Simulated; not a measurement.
Ideal-gas functions of CH₅FSi, SMILES `C[SiH2]F` at 600 K and 1 bar, from a frequency run at PBE0-D4/def2-TZVP.

Molar mass 64.13 g/mol, point group Cs (symmetry number 1), electronic degeneracy 1, moments of inertia 25.353, 75.456, 91.701 u Å². Harmonic wavenumbers (cm⁻¹, unscaled): 160, 244, 501, 683, 732, 766, 864, 880, 953, 972, 1281, 1443, 1448, 2230, 2232, 3051, 3134, 3143.

Use S(trans) = R[1.5 ln M + 2.5 ln T − 1.1517]; rotational temperatures θ = 24.2544 K / I; S(rot) = R[ln(√π/σ · √(T³/θAθBθC)) + 1.5]; for each mode x = 1.438777 ν̃/T, S = R[x/(eˣ − 1) − ln(1 − e⁻ˣ)] and H = RT x/(eˣ − 1); 1 cm⁻¹ = 0.0119627 kJ/mol; R = 8.31446 J/(mol·K).

Problem. By hand: the entropy, in J/(mol·K).

Solution. Translation 175.3. Rotation: θ = 0.9567, 0.3214, 0.2645 K, giving 107.4. Vibration, mode by mode: 16.33, 12.89, 7.27, 5.08, 4.63, 4.34, 3.60, 3.49, 3.04, 2.94, 1.64, 1.20, 1.19, 0.25, 0.25, 0.05, 0.04, 0.04, in all 68.3. Electronic 0.0. Sum 351.0 J/(mol·K).

Problem. By hand: H − E and G − E in kJ/mol, counted from the electronic energy.

Solution. Zero-point energy ½ × 24717 × 0.0119627 = 147.8; thermal vibration 23.5; translation, rotation and pV give 4 RT = 20.0. H − E = 191.3 kJ/mol, and G − E = 191.3 − 600 × 351.0/1000 = -19.3 kJ/mol.

Vibration gives 19 % of the entropy.

Wall times of runs on this molecule (8 atoms): PBE0-D4/def2-TZVP relaxation, 10 s; PBE0-D4/def2-TZVP vibrational analysis, 59 s. They ran on 2 threads of AMD EPYC 7R13. The hosts were shared, so the times are rough. The program was a development build.
